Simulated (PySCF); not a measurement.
# CH3FO2

The system: CH3FO2, a small molecule; neutral, singlet. The structure, one conformer, was relaxed in the gas phase by PBE0-D3(BJ)/def2-SVP. No frequency run checks that it is a minimum.

SMILES: OC(O)F

```csv
atom,x (Å),y (Å),z (Å)
C1,-0.174,-0.020,-0.280
O2,-0.989,0.817,0.392
O3,1.110,0.128,0.178
F4,-0.543,-1.336,-0.091
H5,-0.289,0.179,-1.361
H6,-0.733,0.777,1.324
H7,1.650,-0.583,-0.185
```

Shieldings: GIAO PBE0/pcSseg-2. Shifts are against computed references at the same level: C TMS (σ 184.1 ppm), H TMS (σ 31.24 ppm). Core levels by delta-SCF with SCAN, pcX-2 on the ionised atom and pcseg-1 elsewhere, spin-free X2C; from the vacuum level, for chosen atoms.

**Question.** Give the NMR and core-level values of the distinct atoms.

**Answer.** 
| atoms | bonded to | σ (ppm) | δ (ppm) | core level (eV) |
| --- | --- | --- | --- | --- |
| C1 | 1 F + 2 O + 1 H | 67.0 | 117.1 | 1s 296.60 |
| O2 | 1 C + 1 H | 219.7 | - | 1s 540.07 |
| O3 | 1 C + 1 H | 215.1 | - | 1s 540.09 |
| F4 | 1 C | 247.2 | - | 1s 692.82 |
| H5 | 1 C | 25.18 | 6.07 | - |
| H6 | 1 O | 28.78 | 2.47 | - |
| H7 | 1 O | 28.94 | 2.30 | - |

Values are those of this one static structure; atoms that internal rotation interchanges would show their mean in an NMR spectrum.

**Question.** By CAM-B3LYP/def2-SVPD (TDDFT singlets, Tamm-Dancoff triplets, ionisation by delta-SCF), where does absorption start, and what does vertical ionisation take?

**Answer.** The lowest singlet lies at 8.34 eV (f 0.014), the strongest of the first 6 at 10.01 eV (f 0.095), the lowest triplet at 7.99 eV; vertical ionisation takes 12.52 eV.

The 3 runs behind this took 58 s in all, one thread each of Arm Neoverse V2 on a shared host, launched as `OMP_NUM_THREADS=1 python cluster_run.py task.json out`.
